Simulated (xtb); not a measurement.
C₃H₆Cl (SMILES [CH2]CCCl), doublet, at a GFN2-xTB geometry. Base run: GFN1-xTB (xtb).

Input for xtb:
```
$ xtb mol.xyz --gfn 1 --chrg 0 --uhf 1 --json

# file mol.xyz
10

C      1.01004519    -0.59141257     0.01804838
C      2.39623104    -0.09879675    -0.00017113
C      0.02437817     0.59306770    -0.01533662
H      0.81435877    -1.16953832     0.92361527
H      0.80953602    -1.21837179    -0.85418657
Cl    -1.66354710     0.01486371    -0.00038923
H      2.86745217     0.16131528    -0.92770128
H      2.89985337     0.14732831     0.91380985
H      0.15203642     1.22921107     0.85976434
H      0.15313749     1.18022195    -0.92392847
```

The base run was repeated with changes; each row names its change, and settings that it needs were set with it.

```
change                         ΔE vs base (eV)  SCF cycles  dipole (D)
-----------------------------  ---------------  ----------  ----------
base                                      0.00           9        1.67
charge = 1; multiplicity = 1             13.50          14           -
charge = 0; multiplicity = 4              6.98          10        1.05
charge = 2; multiplicity = 2             34.27          13           -
charge = -1; multiplicity = 1            -5.92          10           -
charge = 1; multiplicity = 3             15.42          18           -
charge = 0; multiplicity = 6             16.75          25        1.92
```

All states are at the same geometry, so the differences are vertical. In GFN-xTB differences between charges lack an empirical shift and aren't ionisation energies, and spin states lack spin polarisation.
